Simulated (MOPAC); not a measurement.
**SiH3SCl (SMILES S[SiH2]Cl) at PM3**

Aim: the adiabatic ionisation energy of SiH3SCl at PM3, from 2 runs. 

The calculation is run with MOPAC 23.2.5.

5 further runs of the same task are left out: 5 set aside as unsound or not needed.

## 1. The molecule

SiH3SCl has 6 atoms, charge 0, and is taken as a singlet. SMILES: `S[SiH2]Cl`. All atoms were displaced at random from a relaxed shape. The run starts from this shape.

Bond lengths: S1–Si2 2.121 Å, Si2–Cl3 2.041 Å, S1–H4 1.341 Å, Si2–H5 1.472 Å, Si2–H6 1.479 Å. Angles: S1–Si2–Cl3 112.4°, S1–Si2–H5 110.8°, S1–Si2–H6 105.0°, Cl3–Si2–H5 106.7°, Cl3–Si2–H6 109.3°, Si2–S1–H4 95.0°, H5–Si2–H6 112.7°.

## 2. A geometry optimisation at PM3

mol.mop

```
PRECISE GNORM=0.02 MULLIK EF DISP CYCLES=300 PM3 AUX(PRECISION=6) T=10M THREADS=1
ClH3SSi charge 0
S[SiH2]Cl
S     -1.241165    -1.146760    -0.152703
Si     0.417562     0.102699     0.276511
Cl    -0.126101     2.052450     0.537866
H     -1.443281    -0.653394    -1.383512
H      1.391186     0.078377    -0.827214
H      0.976439    -0.421973     1.540821
```

Run with:

```
$ mopac mol.mop
```

mol.out:

```text
MOPAC v23.2.5
PM3 CALCULATION RESULTS
[...]
 *  GNORM      - EXIT WHEN GRADIENT NORM DROPS BELOW 0.020
[...]
           Empirical Formula: H3 S Si Cl  =     6 atoms
      MOLECULAR POINT GROUP   :   C1
[...]
 CYCLE:     1 TIME:   0.004 TIME LEFT: 10.00M  GRAD.:    30.086 HEAT: -36.66004
[...]
 CYCLE:    25 TIME:   0.000 TIME LEFT: 10.00M  GRAD.:     0.019 HEAT: -38.86584
[...]
     SCF FIELD WAS ACHIEVED
[...]
                              SUM =        -38.86584 KCAL/MOL = FINAL HEAT OF FORMATION
          TOTAL ENERGY            =       -622.95705 EV
          ELECTRONIC ENERGY       =      -1314.93606 EV
          CORE-CORE REPULSION     =        691.97901 EV
          COSMO AREA              =        120.99 SQUARE ANGSTROMS
          COSMO VOLUME            =        111.03 CUBIC ANGSTROMS
          GRADIENT NORM           =          0.01881          =       0.00768 PER ATOM
          IONIZATION POTENTIAL    =          9.595277 EV
          HOMO LUMO ENERGIES (EV) =         -9.595 -1.802
          NO. OF FILLED LEVELS    =         10
          MOLECULAR WEIGHT        =         98.6222         POINT GROUP:  C1
[...]
                             CARTESIAN COORDINATES
   1    S       -1.294500441    -1.193005062    -0.182056738
   2   Si        0.451945617     0.110097693     0.282210024
   3   Cl       -0.112495656     2.107097791     0.558246573
   4    H       -1.532095232    -0.804085728    -1.406471706
   5    H        1.466712935     0.100584618    -0.807277105
   6    H        1.028339524    -0.395834821     1.558438411
           Empirical Formula: H3 S Si Cl  =     6 atoms
      MOLECULAR POINT GROUP   :   C1
[...]
              NET ATOMIC CHARGES AND DIPOLE CONTRIBUTIONS
  ATOM NO.   TYPE          CHARGE      No. of ELECS.   s-Pop       p-Pop
    1          S          -0.175670        6.1757     1.90504     4.27063
    2         Si           0.696321        3.3037     0.96241     2.34127
    3         Cl          -0.289182        7.2892     1.97228     5.31690
    4          H           0.010436        0.9896     0.98956
    5          H          -0.132860        1.1329     1.13286
    6          H          -0.109044        1.1090     1.10904
 DIPOLE           X         Y         Z       TOTAL
 POINT-CHG.     1.209    -1.449    -0.050     1.888
 HYBRID         0.428     0.686    -1.162     1.415
 SUM            1.636    -0.763    -1.211     2.174
[...]
 * JOB ENDED NORMALLY *
[...]
```

Run time: 0.08 s. Hardware: 1 thread of Intel Xeon 6975P-C (Granite Rapids), shared host.

Step by step:

| step | energy from the first frame kept (eV) | largest force (eV/Å) |
| --- | --- | --- |
| 0 | 0.0000 | 0.8930 |
| 1 | -0.0403 | 0.4740 |
| 2 | -0.0650 | 0.3401 |
| 3 | -0.0719 | 0.2310 |
| 4 | -0.0784 | 0.1909 |
| 5 | -0.0923 | 0.1555 |
| 6 | -0.0940 | 0.0827 |
| 7 | -0.0945 | 0.0598 |
| 8 | -0.0946 | 0.0408 |
| 9 | -0.0950 | 0.0376 |
| 10 | -0.0953 | 0.0232 |
| 11 | -0.0955 | 0.0312 |
| 12 | -0.0955 | 0.0195 |
| 13 | -0.0956 | 0.0102 |
| 14 | -0.0956 | 0.0065 |
| 15 | -0.0956 | 0.0066 |
| 16 | -0.0956 | 0.0062 |
| 17 | -0.0956 | 0.0056 |
| 18 | -0.0956 | 0.0048 |
| 19 | -0.0956 | 0.0042 |
| 20 | -0.0956 | 0.0035 |
| 21 | -0.0957 | 0.0019 |
| 22 | -0.0957 | 0.0013 |
| 23 | -0.0957 | 0.0010 |
| 24 | -0.0957 | 0.0005 |

After the run. Bond lengths: S1–Si2 2.228 Å, Si2–Cl3 2.094 Å, S1–H4 1.306 Å, Si2–H5 1.489 Å, Si2–H6 1.489 Å. Angles: S1–Si2–Cl3 112.0°, S1–Si2–H5 112.2°, S1–Si2–H6 106.5°, Cl3–Si2–H5 106.6°, Cl3–Si2–H6 108.4°, Si2–S1–H4 99.4°, H5–Si2–H6 111.2°.

## 3. The doublet cation: a geometry optimisation at PM3

mol.mop

```
PM3 GNORM=0.05 CYCLES=300 UHF DOUBLET CHARGE=1 DISP THREADS=1 AUX(PRECISION=6)
ClH3SSi

S     -1.294500 +1    -1.193005 +1    -0.182057 +1
Si     0.451946 +1     0.110098 +1     0.282210 +1
Cl    -0.112496 +1     2.107098 +1     0.558247 +1
H     -1.532095 +1    -0.804086 +1    -1.406472 +1
H      1.466713 +1     0.100585 +1    -0.807277 +1
H      1.028340 +1    -0.395835 +1     1.558438 +1
```

Run with:

```
$ mopac mol.mop
```

mol.out:

```text
MOPAC v23.2.5
PM3 CALCULATION RESULTS
[...]
 *  GNORM      - EXIT WHEN GRADIENT NORM DROPS BELOW 0.050
[...]
           Empirical Formula: H3 S Si Cl  =     6 atoms
      MOLECULAR POINT GROUP   :   C1
[...]
 CYCLE:     1 TIME:   0.004 TIME LEFT:  2.00D  GRAD.:    52.001 HEAT:  172.4515
[...]
 CYCLE:    59 TIME:   0.000 TIME LEFT:  2.00D  GRAD.:     0.037 HEAT:  165.1424
[...]
     SCF FIELD WAS ACHIEVED
[...]
                              SUM =        165.14236 KCAL/MOL = FINAL HEAT OF FORMATION
          TOTAL ENERGY            =       -614.11042 EV
          ELECTRONIC ENERGY       =      -1307.78470 EV
          CORE-CORE REPULSION     =        693.67428 EV
          COSMO AREA              =        121.33 SQUARE ANGSTROMS
          COSMO VOLUME            =        111.73 CUBIC ANGSTROMS
          GRADIENT NORM           =          0.03667          =       0.01497 PER ATOM
          IONIZATION POTENTIAL    =         14.985953 EV
          ALPHA SOMO LUMO (EV)    =        -15.106 -7.128
          BETA  SOMO LUMO (EV)    =        -14.986 -8.070
          NO. OF ALPHA ELECTRONS  =         10
          NO. OF BETA  ELECTRONS  =          9
          MOLECULAR WEIGHT        =         98.6222         POINT GROUP:  Cs
[...]
                             CARTESIAN COORDINATES
   1    S       -1.180780151    -1.249418625    -0.378987047
   2   Si        0.514982302     0.197268896     0.384103598
   3   Cl       -0.114674986     2.085365494     0.476236613
   4    H       -2.244400208    -0.540783655    -0.601972914
   5    H        1.499070763    -0.102594379    -0.676868761
   6    H        0.747085873    -0.469051793     1.682720468
           Empirical Formula: H3 S Si Cl  =     6 atoms
      MOLECULAR POINT GROUP   :   Cs
[...]
              NET ATOMIC CHARGES AND DIPOLE CONTRIBUTIONS
  ATOM NO.   TYPE          CHARGE      No. of ELECS.   s-Pop       p-Pop
    1          S           0.387818        5.6122     1.88464     3.72754
    2         Si           0.952576        3.0474     0.95290     2.09452
    3         Cl          -0.149090        7.1491     1.96811     5.18098
    4          H           0.028731        0.9713     0.97127
    5          H          -0.110002        1.1100     1.11000
    6          H          -0.110033        1.1100     1.11003
 DIPOLE           X         Y         Z       TOTAL
 POINT-CHG.     0.079    -4.556    -0.680     4.607
 HYBRID        -0.880     0.913    -0.132     1.275
 SUM           -0.801    -3.643    -0.812     3.818
[...]
                    (S**2)  =    0.785784
[...]
 * JOB ENDED NORMALLY *
[...]
```

It took 0.16 s on 1 thread of Intel Xeon 6975P-C (Granite Rapids), shared host.

Steps, from the record of the run:

| step | energy from the first frame kept (eV) | largest force (eV/Å) |
| --- | --- | --- |
| 0 | 0.0000 | 1.9832 |
| 3 | -0.1882 | 0.3811 |
| 6 | -0.2177 | 0.1639 |
| 9 | -0.2239 | 0.0851 |
| 12 | -0.2278 | 0.0541 |
| 15 | -0.2371 | 0.1025 |
| 18 | -0.2491 | 0.1105 |
| 21 | -0.2904 | 0.2944 |
| 24 | -0.3039 | 0.0716 |
| 27 | -0.3077 | 0.1610 |
| 30 | -0.3093 | 0.0370 |
| 33 | -0.3106 | 0.0519 |
| 36 | -0.3115 | 0.0284 |
| 39 | -0.3120 | 0.0296 |
| 42 | -0.3133 | 0.0372 |
| 45 | -0.3141 | 0.0373 |
| 48 | -0.3162 | 0.0348 |
| 51 | -0.3169 | 0.0082 |
| 54 | -0.3169 | 0.0170 |
| 57 | -0.3170 | 0.0015 |
| 58 | -0.3170 | 0.0010 |

After the run. Bond lengths: S1–Si2 2.356 Å, Si2–Cl3 1.992 Å, S1–H4 1.297 Å, Si2–H5 1.478 Å, Si2–H6 1.478 Å. Angles: S1–Si2–Cl3 111.7°, S1–Si2–H5 97.0°, S1–Si2–H6 96.9°, Cl3–Si2–H5 115.8°, Cl3–Si2–H6 115.9°, Si2–S1–H4 108.1°, H5–Si2–H6 115.8°.

## 4. Outcome

Level: PM3.

| quantity | value |
| --- | --- |
| run 1, PM3: total energy at the end | -22.89325 Eh |
| run 1, PM3: dipole moment | 2.17 D |
| run 1, PM3: HOMO energy | -9.60 eV |
| run 1, PM3: LUMO energy | -1.80 eV |
| run 1, PM3: HOMO–LUMO gap | 7.79 eV |
| run 1, PM3: heat of formation | -38.9 kcal/mol |
| doublet cation: total energy at the end | -22.56814 Eh |
| doublet cation: HOMO energy (over α and β) | -14.99 eV |
| doublet cation: LUMO energy (over α and β) | -8.07 eV |
| doublet cation: heat of formation | 165.1 kcal/mol |
| doublet cation: ⟨S²⟩ | 0.786 |
| adiabatic ionisation energy (to the doublet cation, no zero-point term) | 8.847 eV |

In words: The adiabatic ionisation energy (to the doublet cation, no zero-point term) is 8.85 eV (854 kJ/mol). The optimisation (run 1, PM3) took 24 steps and changed the energy by -0.096 eV. The optimisation (doublet cation) took 58 steps and changed the energy by -0.317 eV.
